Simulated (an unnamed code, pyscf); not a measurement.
CH₄ (SMILES C) + H₂C=O (SMILES C=O) → H₃C–O–CH₃ (SMILES COC), an addition across a multiple bond or ene-type step on the singlet surface: C–H broken, C–O, C–H formed. Optimised with ωB97X-D3(BJ)/def2-SVP in PySCF. Wave-function energies: unnamed code, frozen core, RHF or UHF references. In kJ/mol, from the separated reactants.

| level | barrier | reaction energy |
|---|---|---|
| r²SCAN/def2-TZVP | 363.18 | -21.46 |
| ωB97X-D3(BJ)/def2-TZVP | 417.16 | -22.48 |
| CCSD(T)/cc-pV(D+d)Z | 386.84 | -1.39 |
| CCSDT(Q)/cc-pV(D+d)Z | ? | ? |
| CCSD(T)/cc-pV(T+d)Z | 379.82 | -12.63 |
| CCSD(T)/cc-pV(Q+d)Z | ? | -15.09 |

Some entries are withheld; supply them.


- CCSDT(Q)/cc-pV(D+d)Z, barrier: 384.48
- CCSDT(Q)/cc-pV(D+d)Z, reaction energy: -0.33
- CCSD(T)/cc-pV(Q+d)Z, barrier: 378.60

In cc-pV(D+d)Z, going from CCSD(T) to CCSDT(Q) shifts the barrier by -2.35 and the reaction energy by +1.07 kJ/mol. With HF in the quadruple-zeta basis and the correlation energy extrapolated as X⁻³ from X = 3, 4, CCSD(T) gives 377.97 and -17.50; adding the double-zeta shift gives ΔE‡ = 375.61 and ΔE = -16.44 kJ/mol, without core correlation, relativity or geometry relaxation at these levels. On the product side the descent stops short of the relaxed ether (which has only one conformer), 10.41 kJ/mol over its minimum and 429.24 kJ/mol under the saddle at ωB97X-D3(BJ)/def2-TZVP. From the product side, CH₃• + H₃C–O• lies, by one bond made or cut, 55.61 kJ/mol under this saddle at ωB97M-D3(BJ)/def2-TZVP. The same reactants have a lower exit, to H₃C–CH=O + H₂ (barrier +346.90 kJ/mol at ωB97M-D3(BJ)/def2-TZVP, against +409.68 kJ/mol here). H₃C–O–CH₃ lies 47.70 kJ/mol over its isomer H₃C–CH₂–OH (electronic energy, ωB97M-D3(BJ)/def2-TZVP). This is the saddle that the search found; another between the same sides may lie lower. One closed-shell reference is unstable to symmetry breaking; treat the single-reference values with care. The largest closed-shell T1 diagnostic is 0.042, which may signal static correlation.
